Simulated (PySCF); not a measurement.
Partners of fluoromethane

Gas-phase complexes of fluoromethane, each in one structure from a short search with a few starts, optimised by PBE0-D3(BJ)/def2-SVPD or PBE0-D3(BJ)/def2-TZVPD; other ways of binding may lie lower. Energies in kcal/mol, wB97M-D3(BJ)/def2-TZVPD, counterpoise-corrected (PySCF): interaction is complex less parts frozen as they stand in it, binding adds what it costs to deform them. Contacts are written partner···fluoromethane; electrostatic, Pauli and orbital are terms of the uncorrected same energy, whose rest is dispersion or correlation.

Frequency runs check only 2 of the 5 structures; an imaginary mode is left, so that the point isn't a minimum, in the complex with sulfur dioxide (52i cm⁻¹). 2 further partners within 0.25 kcal/mol of a listed one are not ranked.

Q: Order these partners of fluoromethane by binding energy, strongest first: sulfur dioxide, cyanide, sulfur difluoride, chloromethane, bromide.

A: cyanide (-9.2), bromide (-8.3), sulfur dioxide (-3.4), sulfur difluoride (-3.0), chloromethane (-2.3).
| partner | contact | distance (Å) | binding | interaction | electrostatic | Pauli | orbital |
| --- | --- | --- | --- | --- | --- | --- | --- |
| cyanide | N···C | 2.90 | -9.2 | -9.3 | -10.8 | 5.8 | -3.7 |
| bromide | Br···C | 3.42 | -8.3 | -8.4 | -10.1 | 5.7 | -3.2 |
| sulfur dioxide | S···F | 2.72 | -3.4 | -3.6 | -6.7 | 7.0 | -2.7 |
| sulfur difluoride | S···F | 2.68 | -3.0 | -3.3 | -6.0 | 6.3 | -2.5 |
| chloromethane | Cl···H | 2.85 | -2.3 | -2.3 | -2.9 | 2.3 | -0.8 |

Timing: 9 timed runs behind this (inputs of 6 to 10 atoms) took 13 s to 6.6 min of wall time each (median 44 s), on one thread of various AMD EPYC, Arm Neoverse and Intel Xeon processors. The hosts were shared with other jobs.
